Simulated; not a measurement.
A run for the program: R-CCSD(T)/aug-cc-pVDZ on NH3 (SMILES N) with ghost functions, monomers drawn apart or pushed together.

Input:
```yaml
crystal:
  periodic: [false, false, false]
  atoms:
    - {symbol: N, position_ang: [0.49795289, -0.02044772, 0.16661701]}
    - {symbol: H, position_ang: [-0.03699486, 0.56946930, -0.46040895]}
    - {symbol: H, position_ang: [0.69134597, -0.88317748, -0.32899564]}
    - {symbol: H, position_ang: [-0.09862455, -0.24790276, 0.95762319]}
basis:
  gaussian:
    orbitals: aug-cc-pVDZ
    ghost_atoms:
      - {symbol: C, position_ang: [-0.39013094, 1.17073740, 3.63793554]}
      - {symbol: O, position_ang: [-0.51515202, -0.22514426, 3.44455009]}
      - {symbol: C, position_ang: [0.65107871, -0.92425578, 3.83512850]}
      - {symbol: H, position_ang: [0.43015267, 1.58020365, 3.03716202]}
      - {symbol: H, position_ang: [-0.21193817, 1.40796254, 4.69418597]}
      - {symbol: H, position_ang: [-1.32834809, 1.62686529, 3.32514138]}
      - {symbol: H, position_ang: [1.51742656, -0.60811378, 3.24267933]}
      - {symbol: H, position_ang: [0.46604656, -1.98405774, 3.66565817]}
      - {symbol: H, position_ang: [0.86868476, -0.76489857, 4.89860357]}
magnetization: {spin_polarized: false}
correlation: {method: ccsd_t, electrons: outside_noble_gas}
scf: {lower_state_search: off}
```

The head of its log:

```
WARN dft: RAYON_NUM_THREADS=1 ignored (pool sized by the plan → 1); use --threads N
Functional definition: HF
these checks for a lower state are left out or cut short: stability, starts, cluster_reference, orbital_swaps, neighbouring_geometries, increment
integrals: 0.54 GiB planned
1360 factors; integrals over basis functions are off by at most 1.1e-3 eV
mean field: 0.35 GiB planned
mean field evaluation 1: about -1527.4440 eV, gradient 3.1e1 eV
mean field evaluation 2: about -1527.4438 eV, gradient 3.1e1 eV
mean field evaluation 4: about -1529.4190 eV, gradient 1.6e0 eV
mean field evaluation 8: about -1529.4307 eV, gradient 6.5e-4 eV
mean field -1529.43069349 eV, -56.2055413004 hartree, gradient 2.6e-6 eV, S^2 0.000000; 0 other end points of the search recorded, 0 dependent functions left out
1 core orbitals not correlated
reference -1529.43069349 eV, -56.2055413004 hartree; 4, 4 occupied and 168, 168 virtual orbitals, 1360 factors
```

Task: What total energy does the run end on?

Result: -56.4260 hartree (reference determinant -56.2055, T1 diagnostic 0.010).
